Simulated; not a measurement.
Geometry (Å), basis def2-TZVP:
```xyz
6

C      0.10871    -0.00004     0.93688
C      0.15608    -0.67178    -0.36571
C      0.16563     0.64981    -0.37676
H     -0.70152     0.01164     1.64808
H      0.14875    -1.58293    -0.91374
H      0.17123     1.55223    -0.93904
```

Output of a run of the program:

```
Functional definition: B3LYP
integrals: 0.02 GiB planned
672 factors; their error is unknown
mean field: 0.36 GiB planned
mean field evaluation 1: about -3150.5958 eV, gradient 3.5e1 eV
mean field evaluation 2: about -3147.9137 eV, gradient 4.1e1 eV
mean field evaluation 4: about -3156.4736 eV, gradient 1.9e0 eV
mean field evaluation 8: about -3156.4786 eV, gradient 4.7e-2 eV
mean field evaluation 16: about -3156.4786 eV, gradient 4.6e-5 eV
mean field -3156.47859060 eV, -115.9984486664 hartree, gradient 4.6e-5 eV, S^2 0.753157; 0 other end points of the search recorded, 0 dependent functions left out
the calculation of the forces begins
reference -3156.47880181 eV, -115.9984564283 hartree; 11, 10 occupied and 100, 101 virtual orbitals, 672 factors
relax step   1: F+E_penalty+E_count = -3156.62036891 eV  Δ(F+E_penalty+E_count) = +0.000e0 eV  max|allowed force component| = 1.339e0 eV/Å  Δτ_max = 0.0000 Å  (30 SCF iters, accepted)
these checks for a lower state are left out or cut short: starts, cluster_reference, orbital_swaps, neighbouring_geometries, increment
integrals: 0.02 GiB planned
672 factors; their error is unknown
mean field: 0.36 GiB planned
mean field -3156.49580335 eV, -115.9990812236 hartree, gradient 1.8e-5 eV, S^2 0.753140; 0 other end points of the search recorded, 0 dependent functions left out
the calculation of the forces begins
reference -3156.49601497 eV, -115.9990890002 hartree; 11, 10 occupied and 100, 101 virtual orbitals, 672 factors
relax step   2: F+E_penalty+E_count = -3156.63746288 eV  Δ(F+E_penalty+E_count) = -1.709e-2 eV  max|allowed force component| = 3.874e-1 eV/Å  Δτ_max = 0.0144 Å  (34 SCF iters, accepted)
these checks for a lower state are left out or cut short: starts, cluster_reference, orbital_swaps, neighbouring_geometries, increment
integrals: 0.02 GiB planned
672 factors; their error is unknown
mean field: 0.36 GiB planned
mean field -3156.49832869 eV, -115.9991740278 hartree, gradient 1.8e-5 eV, S^2 0.753124; 0 other end points of the search recorded, 0 dependent functions left out
the calculation of the forces begins
reference -3156.49854031 eV, -115.9991818047 hartree; 11, 10 occupied and 100, 101 virtual orbitals, 672 factors
relax step   3: F+E_penalty+E_count = -3156.63994235 eV  Δ(F+E_penalty+E_count) = -2.479e-3 eV  max|allowed force component| = 4.179e-2 eV/Å  Δτ_max = 0.0098 Å  (34 SCF iters, accepted)
these checks for a lower state are left out or cut short: starts, cluster_reference, orbital_swaps, neighbouring_geometries, increment
integrals: 0.02 GiB planned
672 factors; their error is unknown
mean field: 0.36 GiB planned
mean field evaluation 32: about -3156.5089 eV, gradient 4.2e-4 eV
mean field -3156.49841796 eV, -115.9991773085 hartree, gradient 1.6e-5 eV, S^2 0.753122; 0 other end points of the search recorded, 0 dependent functions left out
the calculation of the forces begins
reference -3156.49862952 eV, -115.9991850832 hartree; 11, 10 occupied and 100, 101 virtual orbitals, 672 factors
relax step   4: F+E_penalty+E_count = -3156.64002401 eV  Δ(F+E_penalty+E_count) = -8.166e-5 eV  max|allowed force component| = 1.954e-2 eV/Å  Δτ_max = 0.0019 Å  (35 SCF iters, accepted)
these checks for a lower state are left out or cut short: starts, cluster_reference, orbital_swaps, neighbouring_geometries, increment
integrals: 0.02 GiB planned
672 factors; their error is unknown
mean field: 0.36 GiB planned
mean field -3156.49844227 eV, -115.9991782021 hartree, gradient 1.6e-5 eV, S^2 0.753123; 0 other end points of the search recorded, 0 dependent functions left out
the calculation of the forces begins
reference -3156.49865378 eV, -115.9991859747 hartree; 11, 10 occupied and 100, 101 virtual orbitals, 672 factors
relax step   5: F+E_penalty+E_count = -3156.64004324 eV  Δ(F+E_penalty+E_count) = -1.923e-5 eV  max|allowed force component| = 1.810e-3 eV/Å  Δτ_max = 0.0014 Å  (35 SCF iters, accepted)
integrals: 0.02 GiB planned
672 factors; their error is unknown
mean field: 0.36 GiB planned
mean field evaluation 64: about -3156.4984 eV, gradient 1.3e-3 eV
mean field -3156.49844227 eV, -115.9991782021 hartree, gradient 1.7e-5 eV, S^2 0.753123; 1 other end points of the search recorded, 0 dependent functions left out
the calculation of the forces begins
reference -3156.49865378 eV, -115.9991859747 hartree; 11, 10 occupied and 100, 101 virtual orbitals, 672 factors
Total energy: -3156.64025474 eV, -116.0043897143 hartree
Atom 0 at     0.097060     0.000046     0.927845 Å, force    -0.000759     0.000104     0.000204 eV/Å
Atom 1 at     0.142007    -0.664703    -0.365900 Å, force     0.000534    -0.001701     0.000591 eV/Å
Atom 2 at     0.151389     0.643012    -0.376539 Å, force     0.000596     0.001776     0.001811 eV/Å
Atom 3 at    -0.695642     0.011782     1.674475 Å, force     0.000237     0.000009     0.000081 eV/Å
Atom 4 at     0.165762    -1.585150    -0.922389 Å, force    -0.000293    -0.000479    -0.001158 eV/Å
Atom 5 at     0.188311     1.553934    -0.947780 Å, force    -0.000315     0.000291    -0.001530 eV/Å
Dipole moment:    -0.124951    -0.001453    -0.290176 e Å
```

**Question.** Write an input that produces this run.

**Answer.** This is not unique; one that fits is 
Input:
```yaml
crystal:
  periodic: [false, false, false]
  atoms:
    - {symbol: C, position_ang: [0.10871357, -0.00003517, 0.93687654]}
    - {symbol: C, position_ang: [0.15608303, -0.67178136, -0.36570925]}
    - {symbol: C, position_ang: [0.16563077, 0.64980524, -0.37676100]}
    - {symbol: H, position_ang: [-0.70152209, 0.01163866, 1.64808010]}
    - {symbol: H, position_ang: [0.14874924, -1.58293291, -0.91373607]}
    - {symbol: H, position_ang: [0.17123270, 1.55222710, -0.93903820]}
basis:
  gaussian:
    orbitals: def2-TZVP
hamiltonian:
  xc: b3lyp
  dispersion: d3bj
magnetization: {spin_polarized: true, initial_magnetization: 1}
relax: {f_tol: 0.002, max_steps: 150}
```
